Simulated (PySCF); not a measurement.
# (z)-2-buten-1-ol: runs on many settings

Aim: see how (z)-2-buten-1-ol (`C/C=C\CO`) answers to the choice of functional, basis, grid and SCF options.

Computed with PySCF 2.14.0, with density-fitted response routines of our own, on a single molecule, in the gas phase or a continuum. Atoms count from 0, in the outputs and in this text.

**1. The starting structure**

13 atoms, charge 0, multiplicity 1; geometry from: GFN2-xTB.

Bonds of the start (Å): C0–C1 1.49, C1–C2 1.32, C2–C3 1.50, C3–O4 1.41, C0–H5 1.09, C0–H6 1.09, C0–H7 1.09, C1–H8 1.08, C2–H9 1.08, C3–H10 1.10, C3–H11 1.10, O4–H12 0.96.

**2. NMR shieldings: PBE0/pcSseg-1**

The job: settings as JSON, then the geometry in Å.

```
{"job": {"kind": "nmr", "xc": "PBE0", "basis": "pcSseg-1"}, "charge": 0, "multiplicity": 1}
C      1.790711    -0.443755    -0.035371
C      0.886842     0.670254    -0.449032
C     -0.414712     0.745231    -0.218577
C     -1.247994    -0.282698     0.493616
O     -2.632586    -0.066656     0.344263
H      2.503725    -0.665031    -0.827685
H      1.234222    -1.344873     0.206060
H      2.358615    -0.148927     0.847418
H      1.374131     1.487458    -0.964448
H     -0.969073     1.616269    -0.543173
H     -1.064528    -0.235048     1.572547
H     -0.983368    -1.296388     0.152626
H     -2.840372    -0.035351    -0.595973
```

Method: GIAO PBE0/pcSseg-1 NMR shielding, non-relativistic, gas phase.

The run is started by

```console
$ OMP_NUM_THREADS=1 python probes_run.py task.json out
```

This one command runs all jobs of the session in turn.

Log:

```text
coarse grid: 10392 points
cycle   1  E = -232.0074904855  dE =  5.043e-01  |g| = 6.340e-01  |ddm| = 3.051e+00
cycle   2  E = -231.9623689479  dE =  4.512e-02  |g| = 8.260e-01  |ddm| = 1.304e+00
cycle   3  E = -232.0861824506  dE = -1.238e-01  |g| = 7.788e-02  |ddm| = 8.269e-01
cycle   4  E = -232.0872809872  dE = -1.099e-03  |g| = 2.958e-02  |ddm| = 8.341e-02
cycle   5  E = -232.0874793557  dE = -1.984e-04  |g| = 8.247e-03  |ddm| = 2.992e-02
cycle   6  E = -232.0874919006  dE = -1.254e-05  |g| = 4.038e-03  |ddm| = 9.560e-03
cycle   7  E = -232.0874960303  dE = -4.130e-06  |g| = 1.900e-04  |ddm| = 3.246e-03
final grid: 99016 points
cycle   8  E = -232.1280644942  dE = -2.567e-05  |g| = 9.287e-03  |ddm| = 2.237e-02
cycle   9  E = -232.1280528395  dE =  1.165e-05  |g| = 1.224e-02  |ddm| = 1.696e-02
cycle  10  E = -232.1280830066  dE = -3.017e-05  |g| = 1.062e-03  |ddm| = 1.025e-02
cycle  11  E = -232.1280832272  dE = -2.206e-07  |g| = 1.265e-04  |ddm| = 9.494e-04
cycle  12  E = -232.1280832303  dE = -3.081e-09  |g| = 3.791e-05  |ddm| = 1.263e-04
cycle  13  E = -232.1280832305  dE = -1.933e-10  |g| = 2.552e-05  |ddm| = 4.992e-05
converged SCF energy = -232.1280832305

GIAO shielding tensors (ppm)
atom      isotropic    diamagn.    paramagn.     s11        s22        s33       span
  0 C      170.197     248.783     -78.586    154.518    171.247    184.826     30.308
  1 C       54.858     256.739    -201.881    -57.815     59.864    162.525    220.340
  2 C       44.804     255.902    -211.098    -59.606     67.921    126.097    185.703
  3 C      121.560     245.470    -123.910     99.914    108.671    156.095     56.181
  4 O      302.402     386.741     -84.339    264.480    301.350    341.376     76.896
  5 H       30.073      28.855       1.218     26.164     27.849     36.206     10.042
  6 H       30.027      31.408      -1.382     25.696     30.588     33.796      8.100
  7 H       29.994      29.061       0.933     26.183     27.498     36.302     10.119
  8 H       25.971      31.718      -5.747     23.620     25.790     28.504      4.884
  9 H       25.908      32.572      -6.663     23.977     25.074     28.673      4.696
 10 H       27.199      29.435      -2.236     22.631     28.284     30.682      8.051
 11 H       26.827      30.760      -3.932     21.682     27.273     31.527      9.845
 12 H       31.457      31.916      -0.459     23.301     28.661     42.410     19.108
```

Wall time 13 s (1 thread of Intel Xeon Platinum 8259CL at 2.50GHz, shared host); peak memory 0.56 GiB.

Shifts follow as δ = σ(reference) − σ, with reference shieldings (ppm) from runs at the same level and on the same kind of geometry: ¹H TMS 31.72, ¹³C TMS 186.9, ¹⁷O H2O 336.1. The references are single molecules in the gas phase, so shifts against H2O, NH3, PH3, H3PO4 or CFCl3 are not on the usual liquid scales and can be off by tens of ppm. Atoms listed in one row are averaged.

```tsv
atoms	environment	σ (ppm)	δ (ppm)	δ scaled to CDCl3
C2	alkene CH	44.8	142.1	136.8
C1	alkene CH	54.9	132.1	127.0
C3	allylic sp3 CH2 bonded to O	121.6	65.4	61.9
C0	allylic methyl carbon	170.2	16.7	14.4
H9	hydrogen on an alkene CH	25.91	5.81	5.58
H8	hydrogen on an alkene CH	25.97	5.75	5.52
H10, H11	hydrogen on an allylic sp3 CH2 bonded to O	27.01	4.70	4.54
H5, H6, H7	hydrogen on an allylic methyl carbon	30.03	1.69	1.69
H12	hydrogen on an alcohol oxygen	31.46	0.26	–
O4	alcohol oxygen	302.4	33.7	–
```

The scaled column applies a straight-line fit of computed shieldings to shifts measured in CDCl3 (root-mean-square error 0.16 ppm for H, 1.9 ppm for C).

Charges from the same density, by scheme (e):

```tsv
atoms	Mulliken	IAO	Hirshfeld	ESP fit
C0	-0.23	-0.43	-0.12	-0.24
C1	-0.22	-0.15	-0.05	-0.10
C2	-0.27	-0.19	-0.07	-0.34
C3	0.13	-0.05	0.00	0.35
O4	-0.46	-0.55	-0.23	-0.67
```

Mayer bond orders: C0–C1 1.07, C1–C2 1.93, C2–C3 1.02, C3–O4 0.92.

**3. Ultraviolet spectrum: PBE0/def2-SVPD**

Settings changed since step 2:

```diff
@@ -1,2 +1,2 @@
-{"job": {"kind": "nmr", "xc": "PBE0", "basis": "pcSseg-1"}, "charge": 0, "multiplicity": 1}
+{"job": {"kind": "uv", "xc": "PBE0", "basis": "def2-SVPD", "nstates": 6, "ntriplets": 2}, "charge": 0, "multiplicity": 1}
 C      1.790711    -0.443755    -0.035371
```

Method: TDDFT PBE0/def2-SVPD, vertical, gas phase, core orbitals frozen in the response.

Log:

```text
coarse grid: 10392 points
cycle   1  E = -231.8874846610  dE =  4.555e-01  |g| = 5.971e-01  |ddm| = 6.289e+00
cycle   2  E = -231.8247446083  dE =  6.274e-02  |g| = 8.402e-01  |ddm| = 1.734e+00
cycle   3  E = -231.9617869833  dE = -1.370e-01  |g| = 8.370e-02  |ddm| = 8.690e-01
cycle   4  E = -231.9631480032  dE = -1.361e-03  |g| = 2.829e-02  |ddm| = 1.700e-01
cycle   5  E = -231.9633490632  dE = -2.011e-04  |g| = 5.271e-03  |ddm| = 7.053e-02
cycle   6  E = -231.9633533176  dE = -4.254e-06  |g| = 3.095e-03  |ddm| = 1.484e-02
final grid: 99016 points
cycle   7  E = -232.0031112377  dE = -2.438e-05  |g| = 9.655e-03  |ddm| = 1.072e-01
cycle   8  E = -232.0030851588  dE =  2.608e-05  |g| = 1.446e-02  |ddm| = 3.578e-02
cycle   9  E = -232.0031327352  dE = -4.758e-05  |g| = 1.507e-03  |ddm| = 2.068e-02
cycle  10  E = -232.0031333118  dE = -5.766e-07  |g| = 2.246e-04  |ddm| = 3.042e-03
cycle  11  E = -232.0031333215  dE = -9.673e-09  |g| = 1.209e-04  |ddm| = 6.159e-04
cycle  12  E = -232.0031333245  dE = -3.026e-09  |g| = 2.138e-05  |ddm| = 1.647e-04
cycle  13  E = -232.0031333246  dE = -1.036e-10  |g| = 2.759e-06  |ddm| = 5.988e-05
converged SCF energy = -232.0031333246

Static polarisability (au): isotropic 55.528, principal 43.538 51.144 71.902

Singlet excitations
state   eV       nm        f      main configurations
  1   6.6042    187.7   0.08544   H->L 0.49, H->L+1 0.29, H-1->L 0.17
  2   6.7785    182.9   0.02441   H->L+1 0.61, H-1->L 0.21, H->L 0.09
  3   7.0911    174.8   0.04959   H-1->L 0.45, H->L+2 0.41, H->L 0.10
  4   7.2043    172.1   0.11047   H->L+3 0.34, H->L 0.17, H->L+2 0.17
  5   7.3288    169.2   0.07830   H->L+3 0.61, H->L+2 0.16, H-1->L+1 0.08
  6   7.6411    162.3   0.07951   H-1->L+1 0.47, H-1->L+2 0.18, H->L+2 0.15

Triplet excitations (Tamm-Dancoff, eV): 4.2795 6.4621
```

It took 19 s on 1 thread of Intel Xeon Platinum 8259CL at 2.50GHz, shared host; peak memory 0.72 GiB.

Frontier orbitals and where they lie:

```tsv
orbital	eV	atoms
HOMO−3	-10.10	O4 26 %, C1 16 %, C2 15 %
HOMO−2	-9.53	O4 36 %, C3 17 %, C1 10 %
HOMO−1	-8.13	O4 56 %, C3 13 %, C2 11 %
HOMO	-7.16	C1 31 %, C2 31 %, C3 8 %
LUMO	0.23	C1 28 %, C2 27 %, C3 9 %
LUMO+1	0.77	C0 16 %, C3 13 %, C2 12 %
LUMO+2	1.11	O4 23 %, C0 16 %, H12 14 %
```

With each of the 6 states as a Gaussian band of 0.4 eV half-width at 1/e, the curve within the window shown has maxima at 171 nm (ε 11,000) L/(mol cm). Beyond the last state computed it falls off for lack of states. The curve at chosen wavelengths:

```tsv
nm	ε (L/mol/cm)
156	2311
158	3543
160	4981
162	6517
164	8023
166	9349
168	10335
170	10854
172	10860
174	10414
176	9666
178	8792
180	7934
182	7163
184	6479
186	5841
188	5199
190	4526
192	3826
194	3124
196	2457
198	1860
200	1356
202	952
204	645
206	423
```

Ground-state properties from the same run:

```tsv
property	computed
dipole moment (D)	1.83
polarisability (Å³)	8.23
HOMO–LUMO gap (eV)	7.39
−ε(HOMO) (eV)	7.16
```

**4. NMR shieldings: WP04/pcSseg-1 in acetonitrile**

Settings changed since step 3:

```diff
@@ -1,2 +1,2 @@
-{"job": {"kind": "uv", "xc": "PBE0", "basis": "def2-SVPD", "nstates": 6, "ntriplets": 2}, "charge": 0, "multiplicity": 1}
+{"job": {"kind": "nmr", "xc": "WP04", "basis": "pcSseg-1", "solvent": "acetonitrile", "pop": false, "grid": 1}, "charge": 0, "multiplicity": 1}
 C      1.790711    -0.443755    -0.035371
```

With the program's defaults for keys left out, this is: GIAO WP04/pcSseg-1 NMR shielding, non-relativistic, IEF-PCM acetonitrile.

Log:

```text
final grid: 45680 points
cycle   1  E = -237.8153095423  dE =  4.347e-01  |g| = 9.623e-01  |ddm| = 3.144e+00
cycle   2  E = -237.6497336473  dE =  1.656e-01  |g| = 1.342e+00  |ddm| = 1.818e+00
cycle   3  E = -237.9868770417  dE = -3.371e-01  |g| = 1.451e-01  |ddm| = 1.272e+00
cycle   4  E = -237.9908307008  dE = -3.954e-03  |g| = 4.728e-02  |ddm| = 1.348e-01
cycle   5  E = -237.9913163965  dE = -4.857e-04  |g| = 1.792e-02  |ddm| = 4.378e-02
cycle   6  E = -237.9913879771  dE = -7.158e-05  |g| = 5.855e-03  |ddm| = 1.611e-02
cycle   7  E = -237.9913965906  dE = -8.614e-06  |g| = 4.219e-04  |ddm| = 4.325e-03
cycle   8  E = -237.9913966178  dE = -2.720e-08  |g| = 1.948e-04  |ddm| = 4.945e-04
cycle   9  E = -237.9913966268  dE = -8.989e-09  |g| = 2.541e-05  |ddm| = 1.491e-04
cycle  10  E = -237.9913966270  dE = -1.548e-10  |g| = 4.253e-06  |ddm| = 2.391e-05
converged SCF energy = -237.9913966270

GIAO shielding tensors (ppm)
atom      isotropic    diamagn.    paramagn.     s11        s22        s33       span
  0 C      157.565     249.864     -92.299    142.310    158.444    171.942     29.633
  1 C       42.545     257.881    -215.337    -70.133     47.153    150.614    220.747
  2 C       36.120     257.359    -221.239    -68.473     58.225    118.610    187.082
  3 C      107.649     247.103    -139.454     83.801     95.020    144.126     60.325
  4 O      296.209     390.166     -93.957    257.962    299.690    330.974     73.012
  5 H       30.323      28.866       1.456     26.738     28.237     35.993      9.255
  6 H       30.249      32.640      -2.391     26.163     30.875     33.710      7.547
  7 H       30.265      29.426       0.840     26.794     27.913     36.089      9.295
  8 H       26.410      32.166      -5.756     24.338     26.043     28.849      4.511
  9 H       26.442      33.263      -6.821     24.622     25.424     29.279      4.657
 10 H       27.626      30.244      -2.618     23.314     28.590     30.974      7.660
 11 H       27.124      31.708      -4.584     22.240     27.527     31.605      9.365
 12 H       30.503      31.623      -1.120     22.450     27.343     41.717     19.266
```

Run time: 8.6 s. Hardware: 1 thread of Intel Xeon Platinum 8259CL at 2.50GHz, shared host; peak memory 0.7 GiB.

In short: δ C2 139.8, C1 133.4, C3 68.3, C0 18.4, H8 5.57, H9 5.54 ppm.

**5. Indirect couplings: BHandHLYP/def2-TZVP**

Settings changed since step 4:

```diff
@@ -1,2 +1,2 @@
-{"job": {"kind": "nmr", "xc": "WP04", "basis": "pcSseg-1", "solvent": "acetonitrile", "pop": false, "grid": 1}, "charge": 0, "multiplicity": 1}
+{"job": {"kind": "j", "xc": "BHandHLYP", "basis": "def2-TZVP"}, "charge": 0, "multiplicity": 1}
 C      1.790711    -0.443755    -0.035371
```

Level: BHandHLYP/def2-TZVP indirect spin-spin coupling, non-relativistic, gas phase.

Log:

```text
coarse grid: 10392 points
cycle   1  E = -232.3127542310  dE =  6.135e-01  |g| = 5.985e-01  |ddm| = 2.506e+00
cycle   2  E = -232.3148674671  dE = -2.113e-03  |g| = 6.375e-01  |ddm| = 1.273e+00
cycle   3  E = -232.3837702442  dE = -6.890e-02  |g| = 5.756e-02  |ddm| = 7.586e-01
cycle   4  E = -232.3843197138  dE = -5.495e-04  |g| = 2.551e-02  |ddm| = 6.427e-02
cycle   5  E = -232.3844787632  dE = -1.590e-04  |g| = 4.572e-03  |ddm| = 2.283e-02
cycle   6  E = -232.3844833512  dE = -4.588e-06  |g| = 1.436e-03  |ddm| = 5.491e-03
final grid: 99016 points
cycle   7  E = -232.3816637055  dE = -2.695e-05  |g| = 3.218e-03  |ddm| = 4.648e-02
cycle   8  E = -232.3816640929  dE = -3.875e-07  |g| = 2.954e-03  |ddm| = 6.190e-03
cycle   9  E = -232.3816661637  dE = -2.071e-06  |g| = 4.350e-04  |ddm| = 2.287e-03
cycle  10  E = -232.3816662014  dE = -3.772e-08  |g| = 1.904e-04  |ddm| = 4.337e-04
cycle  11  E = -232.3816662103  dE = -8.925e-09  |g| = 1.784e-05  |ddm| = 1.814e-04
cycle  12  E = -232.3816662104  dE = -1.017e-10  |g| = 3.587e-06  |ddm| = 3.687e-05
converged SCF energy = -232.3816662104

Indirect spin-spin couplings (Hz)
  i      j    bonds     total        FC       PSO       DSO        SD
  0 C    1 C    1     50.421    51.387    -1.139     0.174         -
  0 C    2 C    2     -2.139    -1.700    -0.392    -0.047         -
  0 C    3 C    3      6.036     6.094    -0.078     0.020         -
  0 C    4 O    4      0.255     0.230    -0.006     0.031         -
  0 C    5 H    1    136.310   134.265     1.450     0.595         -
  0 C    6 H    1    134.545   132.509     1.381     0.655         -
  0 C    7 H    1    135.723   133.620     1.492     0.611         -
  0 C    8 H    2      2.898     3.106     0.125    -0.333         -
  0 C    9 H    3     11.261    11.497     0.268    -0.504         -
  0 C   10 H    4     -2.486    -2.485    -0.019     0.018         -
  0 C   11 H    4     -1.223    -1.265    -0.132     0.173         -
  1 C    2 C    1     90.149    99.570    -9.598     0.177         -
  1 C    3 C    2      1.080     1.342    -0.240    -0.022         -
  1 C    4 O    3     -1.106    -1.031    -0.123     0.047         -
  1 C    5 H    2     -9.643    -9.469     0.018    -0.192         -
  1 C    6 H    2     -6.633    -6.370    -0.063    -0.200         -
  1 C    7 H    2    -12.385   -12.414     0.201    -0.172         -
  1 C    8 H    1    166.690   165.448     0.439     0.803         -
  1 C    9 H    2     -4.323    -2.571    -1.306    -0.447         -
  1 C   10 H    3      7.019     7.206    -0.026    -0.161         -
  1 C   11 H    3      5.470     5.736    -0.230    -0.037         -
  1 C   12 H    4     -0.496    -0.462     0.205    -0.239         -
  2 C    3 C    1     55.898    56.984    -1.319     0.234         -
  2 C    4 O    2     -0.954    -1.298     0.335     0.008         -
  2 C    5 H    3      9.010     9.171     0.277    -0.438         -
  2 C    6 H    3      5.422     5.782    -0.359    -0.001         -
  2 C    7 H    3      9.012     9.167     0.145    -0.299         -
  2 C    8 H    2     -3.627    -1.879    -1.307    -0.441         -
  2 C    9 H    1    167.186   165.927     0.359     0.900         -
  2 C   10 H    2     -9.576    -9.505     0.019    -0.091         -
  2 C   11 H    2     -4.807    -4.635    -0.076    -0.097         -
  2 C   12 H    3      1.110     1.137    -0.084     0.058         -
  3 C    4 O    1     17.323    18.532    -1.112    -0.097         -
  3 C    5 H    4     -1.244    -1.195     0.182    -0.231         -
  3 C    7 H    4     -2.964    -2.967     0.083    -0.079         -
  3 C    8 H    3     11.563    11.731     0.278    -0.446         -
  3 C    9 H    2     -0.764    -0.682     0.099    -0.181         -
  3 C   10 H    1    154.437   153.110     0.368     0.958         -
  3 C   11 H    1    148.271   146.893     0.396     0.982         -
  3 C   12 H    2     -4.453    -4.616     0.735    -0.572         -
  4 O    8 H    4      0.261     0.228    -0.145     0.178         -
  4 O    9 H    3     -2.805    -2.823     0.037    -0.019         -
  4 O   10 H    2    -13.198   -12.462    -0.847     0.111         -
  4 O   11 H    2     -2.886    -2.539    -0.530     0.183         -
  4 O   12 H    1    -74.775   -62.261   -12.160    -0.354         -
  5 H    6 H    2    -13.431   -13.155     2.461    -2.737         -
  5 H    7 H    2    -20.080   -19.836     2.480    -2.724         -
  5 H    8 H    3      7.119     7.121     0.383    -0.386         -
  5 H    9 H    4     -2.734    -2.364     1.308    -1.678         -
  5 H   10 H    5      2.464     2.702     0.963    -1.201         -
  5 H   11 H    5      2.582     2.681     0.381    -0.480         -
  5 H   12 H    6     -0.206    -0.056     0.597    -0.747         -
  6 H    7 H    2    -16.642   -16.410     2.374    -2.606         -
  6 H    8 H    3     11.889    12.605     2.198    -2.914         -
  6 H    9 H    4     -1.643    -1.148     1.308    -1.803         -
  6 H   10 H    5      1.363     1.188    -0.627     0.802         -
  6 H   11 H    5      0.392    -0.140    -2.340     2.871         -
  7 H    8 H    3      4.355     4.561     1.011    -1.216         -
  7 H    9 H    4     -5.742    -5.370     1.243    -1.616         -
  7 H   10 H    5      6.202     6.162    -0.182     0.222         -
  7 H   11 H    5      3.835     3.937     0.473    -0.575         -
  7 H   12 H    6     -0.302    -0.089     0.900    -1.113         -
  8 H    9 H    3     11.850    12.121     0.090    -0.361         -
  8 H   10 H    4     -5.348    -4.966     1.222    -1.603         -
  8 H   11 H    4     -4.036    -3.599     1.252    -1.689         -
  9 H   10 H    3      3.616     3.963     1.428    -1.775         -
  9 H   11 H    3      6.241     6.812     1.933    -2.504         -
 10 H   11 H    2    -18.429   -18.182     1.732    -1.979         -
 10 H   12 H    3     14.477    15.217     3.897    -4.637         -
 11 H   12 H    3      0.826     0.960     1.069    -1.202         -
```

It took 31 s on 1 thread of Intel Xeon Platinum 8259CL at 2.50GHz, shared host; peak memory 0.82 GiB.

The basis is not made for couplings: without tight functions at the nuclei these values are rough.

A choice of the couplings up to four bonds, sorted by the number of bonds, with means over like pairs; isotopes 13C, 1H, 17O:

```tsv
pair	bonds	J (Hz)	Fermi contact (Hz)	dihedral (°)
C2–H9	1	167.2	165.9	–
C1–H8	1	166.7	165.4	–
C3–H10	1	151.4	150.0	–
C0–H5	1	135.5	133.5	–
C1–C2	1	90.1	99.6	–
O4–H12	1	-74.8	-62.3	–
C2–C3	1	55.9	57.0	–
C0–C1	1	50.4	51.4	–
C3–O4	1	17.3	18.5	–
H10–H11	2	-18.4	-18.2	–
H5–H6	2	-16.7	-16.5	–
C1–H5	2	-9.6	-9.4	–
O4–H10	2	-8.0	-7.5	–
C2–H10	2	-7.2	-7.1	–
C3–H12	2	-4.5	-4.6	–
C1–H9	2	-4.3	-2.6	–
C2–H8	2	-3.6	-1.9	–
C0–H8	2	2.9	3.1	–
H8–H9	3	11.8	12.1	0
C3–H8	3	11.6	11.7	-179
C0–H9	3	11.3	11.5	178
C2–H5	3	7.8	8.0	–
H5–H8	3	7.8	8.1	–
H10–H12	3	7.7	8.1	–
C1–H10	3	6.2	6.5	–
C0–C3	3	6.0	6.1	-1
H9–H10	3	4.9	5.4	–
H8–H10	4	-4.7	-4.3	–
H5–H9	4	-3.4	-3.0	–
C0–H10	4	-1.9	-1.9	–
C3–H5	4	-1.4	-1.4	–
```

The spin-dipole term was not solved, so all couplings lack that part.

The response was solved for the nuclei of C, H alone, so couplings that need other nuclei can be missing.

Quadrupole couplings from the field gradients of the same density:

```tsv
atom	isotope	eQq/h (MHz)	η
O4	17O	11.6	0.91
```

Shifts (PBE0/pcSseg-1, unscaled) and these couplings together give the proton spectrum at 500 MHz below.

¹H NMR δ 5.81 (m, 1H), 5.75 (m, 1H), 4.70 (m, 2H), 1.69 (m, 3H), 0.26 (br s, 1H).

(Part 1 of 2 ends here.)
